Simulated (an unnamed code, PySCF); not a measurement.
Noncovalent pair: CH4 (SMILES C) (first 5 atoms) with C2H4 (SMILES C=C); geometry from B3LYP-D3(BJ)/def2-TZVP, rigid monomers moved along the line of their centres of mass till C1···H10 is 4.18 Å.
(charge 0, multiplicity 1):
```
atom    x (Å)    y (Å)    z (Å)
----  -------  -------  -------
C     -0.0239   0.0088  -0.1042
H     -0.3670   1.0058  -0.3776
H      0.8961   0.0877   0.4735
H     -0.7879  -0.4864   0.4934
H      0.1627  -0.5701  -1.0077
C      0.2528  -0.6369   4.9350
C     -0.1841   0.6115   4.8646
H      0.4296  -1.1262   5.8852
H      0.4518  -1.2205   4.0445
H     -0.3603   1.0993   3.9139
H     -0.3833   1.1961   5.7547
```

Interaction energies are E(AB) − E(A) − E(B) at the monomers' geometry in the complex; basis-set methods are counterpoise corrected.

Correlated levels freeze the cores. CBS: X⁻³ extrapolation of the correlation energy, Hartree–Fock from the larger set.

Programs: the unnamed code with Gaussian orbitals; PySCF for the dispersion terms.

PBE/def2-TZVPPD gives -6.1 meV for the interaction energy.

### Question
Predict the shift from PBE, with its sign, for: PBE-D3(BJ)/def2-TZVPPD, r2SCAN/def2-TZVPPD, B3LYP/def2-TZVPPD, wB97M-V/def2-TZVPPD, MP2/CBS(aug-cc-pVDZ, aug-cc-pVTZ), MP2/CBS(aug-cc-pVDZ, aug-cc-pVTZ) + ΔCCSD(T)/aug-cc-pVDZ.

### Answer
PBE-D3(BJ)/def2-TZVPPD -9.9; r2SCAN/def2-TZVPPD 1.6; B3LYP/def2-TZVPPD 8.6; wB97M-V/def2-TZVPPD -4.7; MP2/CBS(aug-cc-pVDZ, aug-cc-pVTZ) -5.1; MP2/CBS(aug-cc-pVDZ, aug-cc-pVTZ) + ΔCCSD(T)/aug-cc-pVDZ -5.1 meV. 2 of 6 lie above PBE; the widest gap is to PBE-D3(BJ)/def2-TZVPPD.
